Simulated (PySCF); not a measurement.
Gas-phase reaction: 3 AlH + 3 C5H6 (cyclopentadiene) = 3 AlCH3 + 2 C6H6

Method: PySCF energies plus ideal-gas RRHO corrections (1 bar). † marks an energy on the PBE0/def2-TZVP geometry and frequencies; other levels use their own. MP2 freezes the core. All species are closed-shell singlets. AlCH3: computed as isolated molecules; such fragments, hydroxides, amides, oligomers or adducts are transient or little studied in the gas. MP2 isn't extrapolated to the basis-set limit; its ΔH°(298 K) is -466.7 kJ in def2-SVP and -482.2 kJ in def2-TZVPP. The harmonic model lacks anharmonicity and excited electronic states, which grow with temperature; levels with a mode under 35 cm⁻¹ are left out.

| level | ΔE electronic, kJ | ΔH°(298 K), kJ | ΔS°(298 K), J/K | ΔG°(1200 K), kJ |
|---|---|---|---|---|
| BLYP/def2-TZVP† | -494 | -465 | -126 | -312 |
| M06-2X/def2-TZVP† | -511 | -483 | -126 | -330 |
| MP2/def2-SVP† | -496 | -467 | -126 | -314 |
| PBE/def2-SVP | -487 | -455 | -126 | -300 |
| PBE0/def2-SVP† | -493 | -464 | -126 | -312 |
| PBE0/def2-TZVP | -493 | -464 | -126 | -311 |
| LDA/def2-TZVP† | -499 | -470 | -126 | -318 |
| ωB97M-V/def2-TZVP† | -480 | -451 | -126 | -299 |
| ωB97X-V/def2-TZVP† | -474 | -445 | -126 | -292 |
ΔH° is lowest at M06-2X/def2-TZVP† and highest at ωB97X-V/def2-TZVP†. No reference value is set beside these.
